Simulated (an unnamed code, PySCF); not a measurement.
# What different calculations give for AlF3 (SMILES [F][Al]([F])[F])

**Molecular properties.** Dipole moment: 0.00 D (B3LYP/def2-TZVPD, PySCF) [1]. Dipole moment: 0.00 D (PBE/def2-TZVPD, PySCF) [2]. Dipole moment: 0.00 D (ωB97X/def2-TZVPD, PySCF) [2]. Highest occupied level: -11.48 eV (B3LYP/def2-TZVPD, PySCF) [1]. Highest occupied level: -9.70 eV (PBE/def2-TZVPD, PySCF) [2]. Highest occupied level: -14.33 eV (ωB97X/def2-TZVPD, PySCF) [2]. Mean static polarisability: 21.2 bohr³ (B3LYP/def2-TZVPD, PySCF) [1]. Mean static polarisability: 23.1 bohr³ (PBE/def2-TZVPD, PySCF) [2]. Mean static polarisability: 21.0 bohr³ (ωB97X/def2-TZVPD, PySCF) [2]. Orbital gap: 9.39 eV (B3LYP/def2-TZVPD, PySCF) [1]. Orbital gap: 7.11 eV (PBE/def2-TZVPD, PySCF) [2]. Orbital gap: 14.51 eV (ωB97X/def2-TZVPD, PySCF) [2]. Atomisation energy: 429.8 kcal/mol (CCSD(T)/CBS(cc-pV(Q+d)Z,cc-pV(5+d)Z) + [CCSDT(Q) - CCSD(T)]/cc-pV(D+d)Z + core + X2C, the unnamed code) [3]. Atomisation energy De: 430.9 kcal/mol (CCSD(T)/CBS(cc-pV(T+d)Z,cc-pV(Q+d)Z), the unnamed code) [4]. Vertical electron affinity (to the doublet; negative means unbound): 0.091 eV (RI-MP2/CBS(aug-cc-pV(T+d)Z,aug-cc-pV(Q+d)Z)+[CCSD(T)-MP2]/aug-cc-pV(T+d)Z, the unnamed code) [4].

[1] gas phase, geometry B3LYP-D3(BJ)/def2-TZVP. [2] gas phase, geometry TPSSh-D3(BJ)/def2-TZVP. [3] electronic, to ground-state atoms. No spin-orbit coupling. [4] geometry B3LYP-D3(BJ)/def2-TZVP (unnamed code). Frozen core, no spin-orbit coupling.

Read each number with its level of theory.
